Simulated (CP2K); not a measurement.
# SiNH5 (SMILES [SiH3]N) at PBE0/TZV2P-MOLOPT-PBE0-GTH (core potential)

Aim: the energy change on altering one bond length of SiNH5 at PBE0/TZV2P-MOLOPT-PBE0-GTH (core potential), from 2 runs. 

Program for the calculation: CP2K 2026.2.

### Step 1. Starting point

SiNH5 has 7 atoms, charge 0, and is taken as a singlet. As SMILES, `[SiH3]N`. The coordinates come from a PBE0-D4/def2-TZVP relaxation.

Bond lengths: Si1–N2 1.720 Å, Si1–H3 1.486 Å, Si1–H4 1.486 Å, Si1–H5 1.494 Å, N2–H6 1.007 Å, N2–H7 1.007 Å. Angles: Si1–N2–H6 119.6°, Si1–N2–H7 119.6°, N2–Si1–H3 107.9°, N2–Si1–H4 107.9°, N2–Si1–H5 116.0°, H6–N2–H7 110.7°, H3–Si1–H4 110.5°, H3–Si1–H5 107.3°, H4–Si1–H5 107.3°.

### Step 2. The energy at PBE0/TZV2P-MOLOPT-PBE0-GTH (core potential)

qs.inp reads:

```
&GLOBAL
  PROJECT_NAME qs
  RUN_TYPE ENERGY
  PRINT_LEVEL MEDIUM
&END
&FORCE_EVAL
  METHOD Quickstep
  &DFT
    BASIS_SET_FILE_NAME BASIS_MOLOPT_UZH
    BASIS_SET_FILE_NAME BASIS_ADMM_UZH
    POTENTIAL_FILE_NAME POTENTIAL_UZH
    CHARGE 0
    MULTIPLICITY 1
    &QS
      METHOD GPW
      EPS_DEFAULT 1.0E-10
    &END
    &MGRID
      CUTOFF 400
      REL_CUTOFF 50
      NGRIDS 4
    &END
    &POISSON
      PERIODIC NONE
      POISSON_SOLVER MULTIPOLE
    &END
    &SCF
      SCF_GUESS ATOMIC
      EPS_SCF 1.0E-06
      MAX_SCF 100
      ADDED_MOS 5
      &DIAGONALIZATION
        ALGORITHM STANDARD
      &END
      &MIXING
        METHOD DIRECT_P_MIXING
        ALPHA 0.4
      &END
    &END
    &XC
      &XC_FUNCTIONAL
        &PBE
          SCALE_X 0.75
          SCALE_C 1.0
        &END
      &END
      &HF
        FRACTION 0.25
        &SCREENING
          EPS_SCHWARZ 1.0E-09
          SCREEN_ON_INITIAL_P F
        &END
        &INTERACTION_POTENTIAL
          POTENTIAL_TYPE COULOMB
        &END
        &MEMORY
          MAX_MEMORY 1050
        &END
      &END
    &END
    &AUXILIARY_DENSITY_MATRIX_METHOD
      ADMM_TYPE ADMMS
      EXCH_CORRECTION_FUNC PBEX
    &END
    &PRINT
      &MOMENTS
        PERIODIC F
        REFERENCE COM
        MAX_MOMENT 1
      &END
      &MO ON
        ENERGIES T
        OCCUPATION_NUMBERS T
        NDIGITS 6
        &EACH
          QS_SCF 0
        &END
        ADD_LAST NUMERIC
      &END
      &HIRSHFELD OFF
      &END
    &END
  &END
  &SUBSYS
    &CELL
      ABC [angstrom] 10.4 9.9 10
      PERIODIC NONE
    &END
    &COORD
      SCALED T
      Si   0.47009856   0.49407576   0.48398950
      N    0.56863413   0.55886061   0.60635250
      H    0.50804952   0.35128485   0.46089150
      H    0.33546779   0.50171313   0.53311850
      H    0.47443317   0.56432121   0.35182750
      H    0.54746298   0.64871515   0.64817250
      H    0.66453221   0.54652121   0.59921750
    &END
    &KIND Si
      BASIS_SET ORB TZV2P-MOLOPT-PBE0-GTH-q4
      BASIS_SET AUX_FIT admm-tzp-q4
      POTENTIAL GTH-PBE0-q4
    &END
    &KIND N
      BASIS_SET ORB TZV2P-MOLOPT-PBE0-GTH-q5
      BASIS_SET AUX_FIT admm-tzp-q5
      POTENTIAL GTH-PBE0-q5
    &END
    &KIND H
      BASIS_SET ORB TZV2P-MOLOPT-PBE0-GTH-q1
      BASIS_SET AUX_FIT admm-tzp-q1
      POTENTIAL GTH-PBE0-q1
    &END
  &END
&END
```

Started as:

```
$ OMP_NUM_THREADS=1 cp2k.psmp -i qs.inp -o qs.out
```

What it wrote:

```text
CP2K| version string:                                       CP2K version 2026.2
[...]
 GLOBAL| Method name                                                        CP2K
[...]
 GLOBAL| Run type                                                         ENERGY
[...]
 DFT| Spin restricted Kohn-Sham (RKS) calculation                            RKS
 DFT| Multiplicity                                                             1
[...]
 DFT| Charge                                                                   0
[...]
 FUNCTIONAL| PBE:
 QS| Method:                                                                 GPW
[...]
 QS| Density cutoff [a.u.]:                                                200.0
[...]
 QS| Relative density cutoff [a.u.]:                                        25.0
[...]
                             - Atoms:                                          7
[...]
                             - Spherical basis functions:                    128
[...]
 Number of electrons:                                                         14
[...]
     1 P_Mix/Diag. 0.40E+00    3.6     1.50097737       -15.2478616818 -1.52E+01
[...]
    14 DIIS/Diag.  0.74E-06    2.9     0.00000049       -16.8538856341 -1.16E-11
  *** SCF run converged in    14 steps ***
[...]
  Overlap energy of the core charge distribution:               0.00000027235225
  Self energy of the core charge distribution:                -41.98288839709699
  Core Hamiltonian energy:                                     12.05105330895941
  Hartree energy:                                              18.62670018105959
  Exchange-correlation energy:                                 -4.26631426732972
  Hartree-Fock Exchange energy:                                -1.28243673206228
  Total energy:                                               -16.85388563411772
[...]
                     Mulliken Population Analysis
 #  Atom  Element  Kind  Atomic population                           Net charge
       1     Si       1          3.580981                              0.419019
       2     N        2          5.367829                             -0.367829
       3     H        3          1.075251                             -0.075251
       4     H        3          1.075398                             -0.075398
       5     H        3          1.081091                             -0.081091
       6     H        3          0.909758                              0.090242
       7     H        3          0.909692                              0.090308
 # Total charge                             14.000000                 -0.000000
[...]
  Dipole moment [Debye]
    X=  0.8824759E+00 Y=  0.9312892E+00 Z=  0.2586490E+00  Total=      1.3088020
 ENERGY| Total FORCE_EVAL ( QS ) energy [hartree]            -16.853885634117724
[...]
```

Run time: 44 s. Hardware: 1 thread of Arm Neoverse V1, shared host; peak memory 0.91 GiB.

### Step 3. The distorted shape, same level

calc.inp reads:

```
&global
    project_name calc
    run_type ENERGY
    print_level MEDIUM
&end global

&force_eval
    method QUICKSTEP
    &dft
        basis_set_file_name BASIS_MOLOPT_UZH
        basis_set_file_name BASIS_ADMM_UZH
        potential_file_name POTENTIAL_UZH
        ! Quickstep
        &qs
            method GPW
            eps_default 1.0E-10
        &end qs
        ! plane-wave cutoff in Ry
        &mgrid
            cutoff 400
            rel_cutoff 50
            ngrids 4
        &end mgrid
        ! isolated system
        &poisson
            periodic NONE
            poisson_solver MULTIPOLE
        &end poisson
        &scf
            scf_guess ATOMIC
            eps_scf 1.0E-06
            max_scf 80
            added_mos 3
            &diagonalization
                algorithm STANDARD
            &end diagonalization
            &mixing
                method DIRECT_P_MIXING
                alpha 0.4
            &end mixing
        &end scf
        &xc
            &xc_functional
                &pbe
                    scale_x 0.75
                    scale_c 1.0
                &end pbe
            &end xc_functional
            &hf
                fraction 0.25
                &screening
                    eps_schwarz 1.0E-09
                &end screening
                &memory
                    max_memory 1050
                &end memory
            &end hf
        &end xc
        &auxiliary_density_matrix_method
            admm_type ADMMS
            exch_correction_func PBEX
        &end auxiliary_density_matrix_method
        ! extra output
        &print
            &moments
                periodic F
                reference COM
                max_moment 1
            &end moments
            &mo ON
                energies T
                occupation_numbers T
                ndigits 6
                &each
                    qs_scf 0
                &end each
                add_last NUMERIC
            &end mo
            &hirshfeld OFF
            &end hirshfeld
        &end print
    &end dft
    ! structure
    &subsys
        &cell
            abc 10.4 10.7 10.3
            periodic NONE
        &end cell
        &coord
            Si     4.889025     4.935513     4.822609
            N      5.913795     5.576883     6.046239
            H      5.283715     3.521883     4.591629
            H      3.488865     5.011123     5.313899
            H      4.934105     5.630943     3.500989
            H      5.517465     7.178117     6.799011
            H      6.911135     5.454723     5.974889
        &end coord
        &kind Si
            basis_set ORB TZV2P-MOLOPT-PBE0-GTH-q4
            basis_set AUX_FIT admm-tzp-q4
            potential GTH-PBE0-q4
        &end kind
        &kind N
            basis_set ORB TZV2P-MOLOPT-PBE0-GTH-q5
            basis_set AUX_FIT admm-tzp-q5
            potential GTH-PBE0-q5
        &end kind
        &kind H
            basis_set ORB TZV2P-MOLOPT-PBE0-GTH-q1
            basis_set AUX_FIT admm-tzp-q1
            potential GTH-PBE0-q1
        &end kind
    &end subsys
&end force_eval
```

Started as:

```
$ OMP_NUM_THREADS=1 cp2k.psmp calc.inp > calc.out
```

What it wrote, shortened:

```text
CP2K| version string:                                       CP2K version 2026.2
[...]
 GLOBAL| Method name                                                        CP2K
[...]
 GLOBAL| Run type                                                         ENERGY
[...]
 DFT| Spin restricted Kohn-Sham (RKS) calculation                            RKS
 DFT| Multiplicity                                                             1
[...]
 DFT| Charge                                                                   0
[...]
 FUNCTIONAL| PBE:
 QS| Method:                                                                 GPW
[...]
 QS| Density cutoff [a.u.]:                                                200.0
[...]
 QS| Relative density cutoff [a.u.]:                                        25.0
[...]
                             - Atoms:                                          7
[...]
                             - Spherical basis functions:                    128
[...]
 Number of electrons:                                                         14
[...]
     1 P_Mix/Diag. 0.40E+00    4.3     2.17405922       -15.3711298530 -1.54E+01
[...]
    18 DIIS/Diag.  0.20E-06    3.5     0.00000021       -16.7070545665 -7.25E-13
  *** SCF run converged in    18 steps ***
[...]
  Overlap energy of the core charge distribution:               0.00000015740967
  Self energy of the core charge distribution:                -41.98288839709699
  Core Hamiltonian energy:                                     11.60559990510385
  Hartree energy:                                              19.01923811281621
  Exchange-correlation energy:                                 -4.12323126903996
  Hartree-Fock Exchange energy:                                -1.22577307567223
  Total energy:                                               -16.70705456647944
[...]
                     Mulliken Population Analysis
 #  Atom  Element  Kind  Atomic population                           Net charge
       1     Si       1          3.591082                              0.408918
       2     N        2          5.490460                             -0.490460
       3     H        3          1.066809                             -0.066809
[...]
  Dipole moment [Debye]
    X=  0.7674873E+00 Y=  0.9648962E+00 Z=  0.2425798E+00  Total=      1.2565454
 ENERGY| Total FORCE_EVAL ( QS ) energy [hartree]            -16.707054566479435
[...]
```

Wall time 68 s (1 thread of Arm Neoverse V1, shared host); peak memory 1 GiB.

### Step 4. Results

At PBE0/TZV2P-MOLOPT-PBE0-GTH (core potential):

| quantity | value |
| --- | --- |
| first shape: total energy | -16.85389 Eh |
| first shape: dipole moment | 1.31 D |
| first shape: HOMO energy | -7.39 eV |
| first shape: LUMO energy | 0.41 eV |
| first shape: HOMO–LUMO gap | 7.80 eV |
| distorted shape: total energy | -16.70705 Eh |
| distorted shape: dipole moment | 1.26 D |
| distorted shape: HOMO energy | -7.24 eV |
| distorted shape: LUMO energy | -3.12 eV |
| distorted shape: HOMO–LUMO gap | 4.12 eV |
| energy change with the N2–H6 bond stretched from 1.007 to 1.813 Å | 3.995 eV |

What this shows: With the N2–H6 bond stretched from 1.007 to 1.813 Å the energy rises by 4.00 eV (386 kJ/mol). A restricted reference can't describe the breaking bond well at this length.
